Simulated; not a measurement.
Input file:

```yaml
crystal:
  periodic: [false, false, false]
  atoms:
    - {symbol: N, position_ang: [0.000000, 0.000000, 1.119979]}
    - {symbol: C, position_ang: [0.000000, 0.000000, -0.025627]}
    - {symbol: H, position_ang: [0.000000, 0.000000, -1.094352]}
basis:
  gaussian: {orbitals: def2-SVP}
magnetization: {spin_polarized: false, initial_magnetization: 4}
correlation: {active_space: {window: {electrons: 2, orbitals: 5}}}
```

```sh
$ dft run in.yaml --threads 1 --pin off --events-out ev --progress --plain --max-ram 2393MiB
```

Q: What does the program do with this input?

A: Stopped by an error. The input was made wrong on purpose (far too many unpaired electrons), so the run isn't a sound calculation of what was asked.
```
339 factors; integrals over basis functions are off by at most 1.2e-3 eV
mean field evaluation 1: about -2513.3517 eV, gradient 1.4e1 eV
mean field evaluation 2: about -2513.3524 eV, gradient 1.4e1 eV
mean field evaluation 4: about -2514.0431 eV, gradient 1.1e0 eV
mean field evaluation 8: about -2514.0492 eV, gradient 1.8e-4 eV
mean field evaluation 16: about -2513.0229 eV, gradient 2.3e-4 eV
mean field evaluation 32: about -2513.0239 eV, gradient 6.8e-2 eV
mean field -2514.04922420 eV, -92.3896049055 hartree, gradient 2.2e-6 eV, S^2 6.000000; 5 other end points of the search recorded, 0 dependent functions left out
reference -2514.04922420 eV, -92.3896049055 hartree; 9, 5 occupied and 24, 28 virtual orbitals, 339 factors
Error: 2 electrons in 5 orbitals form no window around the highest filled level of the reference
```

Cost: the run behind this (3 atoms in its input) lasted 0.31 s of wall time on one thread of Arm Neoverse V1. The host was shared, so the time is rough. The program was a development build.
